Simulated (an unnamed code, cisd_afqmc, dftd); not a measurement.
Barrier from CHO (SMILES [CH]=O, doublet) + H2 (SMILES [H][H]) to the saddle point below; geometries are wB97X-D3(BJ)/def2-SVP stationary points, and the saddle point found need not be the lowest.
```xyz
5

H      0.8222     0.3776     1.1044
H      1.2898     0.9689     1.9013
C      0.2705    -0.2770     0.1834
O     -0.5455     0.2068    -0.5278
H      0.6292    -1.3383     0.1156
```
Charge 0, spin multiplicity 2.

Wanted: barrier height (electronic, no zero-point energy), in kcal/mol. Open shells are spin-unrestricted; no spin-orbit coupling. Cores are frozen in correlated methods. Rows without X2C or -DK are non-relativistic. The Monte Carlo rows (phaseless AFQMC, CISD trial, step 0.005/hartree) carry one-sigma bars that omit the constraint's bias. Outlying blocks are dropped, and bars are widened where a walk drifts. Over all cases where full CI ran beside it in this data, AFQMC minus full CI had a median of +0.1 mEh and passed +0.4 mEh in a tenth of the cases. CBS(X,Y): correlation extrapolated as X^-3, Hartree-Fock from the larger set. A bracket is a step between two methods taken in the basis named. The functionals are non-relativistic, so their misses hold any scalar relativity. Double hybrids freeze cores in their MP2 part. '+ core + X2C': CCSD(T) terms for core correlation (cc-pwCVTZ) and scalar relativity (cc-pVTZ-DK). For partners of very few electrons the exact lower level stands in for a higher one. The UHF reference of CH3O (saddle point or complex, doublet) is spin-contaminated (<S^2> up to 0.04 over the pure value in the sets run).

| level | program | barrier height (kcal/mol) |
|---|---|---|
| PBE-D4/def2-TZVPD | unnamed code + dftd4 | 12.4 |
| r2SCAN-D3(BJ)/def2-TZVPD | unnamed code + dftd3 | 14.7 |
| B3LYP-D3(BJ)/def2-TZVPD | unnamed code + dftd3 | 16.9 |
| B3LYP/def2-TZVPD | unnamed code | 17.9 |
| r2SCANh/def2-TZVPD | unnamed code | 15.7 |
| B2GP-PLYP/def2-TZVPD | unnamed code | 20.5 |
| CCSD(T)/cc-pVQZ | unnamed code | 21.4 |
| AFQMC/CISD/cc-pVTZ | cisd_afqmc | 21.0 ± 0.4 |
| CCSD(T)/CBS(cc-pVTZ,cc-pVQZ) + [AFQMC/CISD - CCSD(T)]/cc-pVTZ + core + X2C | unnamed code + cisd_afqmc | 20.6 ± 0.4 |

The unnamed code is a quantum-chemistry and plane-wave program.
